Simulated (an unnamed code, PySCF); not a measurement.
This PySCF input computes a PBE/def2-TZVPD energy:

```python
from pyscf import gto, scf, dft

mol = gto.M(
    atom='''
    O    -0.12772971   -0.12310551    1.32424015
    C    -0.00559836   -0.01303083    0.05921981
    C     0.07681222    1.30130937   -0.59224654
    C     0.05130217   -1.27018044   -0.69032725
    H    -0.25717763    2.12014548    0.04404421
    H     0.28337974   -2.11713039   -0.04931489
    H    -0.47151742    1.29428595   -1.53586417
    H     1.13164237    1.46417555   -0.85506132
    H     0.74230290   -1.18907807   -1.53062019
    H    -0.94637008   -1.42304853   -1.12830401
    H    -0.19551848    0.72690564    1.80132319
    ''',
    basis='def2-tzvpd',
    charge=1,
    spin=0,
    verbose=4,
)

mf = dft.RKS(mol, xc='pbe').density_fit(auxbasis='def2-universal-jkfit')
mf.grids.level = 3
mf.conv_tol = 1e-9
mf.max_cycle = 100
mf.max_memory = 1500
mf.kernel()
if not mf.converged:
    mf = mf.newton()
    mf.kernel(mf.make_rdm1())
mf.analyze()
```

Write an input for the same energy in the unnamed code and say what it gives.


Unnamed-code input:
```yaml
crystal:
  periodic: [false, false, false]
  atoms:
    - {symbol: O, position_ang: [-0.12772971, -0.12310551, 1.32424015]}
    - {symbol: C, position_ang: [-0.00559836, -0.01303083, 0.05921981]}
    - {symbol: C, position_ang: [0.07681222, 1.30130937, -0.59224654]}
    - {symbol: C, position_ang: [0.05130217, -1.27018044, -0.69032725]}
    - {symbol: H, position_ang: [-0.25717763, 2.12014548, 0.04404421]}
    - {symbol: H, position_ang: [0.28337974, -2.11713039, -0.04931489]}
    - {symbol: H, position_ang: [-0.47151742, 1.29428595, -1.53586417]}
    - {symbol: H, position_ang: [1.13164237, 1.46417555, -0.85506132]}
    - {symbol: H, position_ang: [0.74230290, -1.18907807, -1.53062019]}
    - {symbol: H, position_ang: [-0.94637008, -1.42304853, -1.12830401]}
    - {symbol: H, position_ang: [-0.19551848, 0.72690564, 1.80132319]}
basis:
  gaussian:
    orbitals: def2-TZVPD
hamiltonian:
  xc: {name: PBE}
total_charge: 1
output: {forces: true}
```
It gives -193.31154 Eh, and PySCF -193.31168 Eh, a difference of 0.14 mEh, from the treatment of integrals and grids.

It need not be the lowest isomer of its formula.
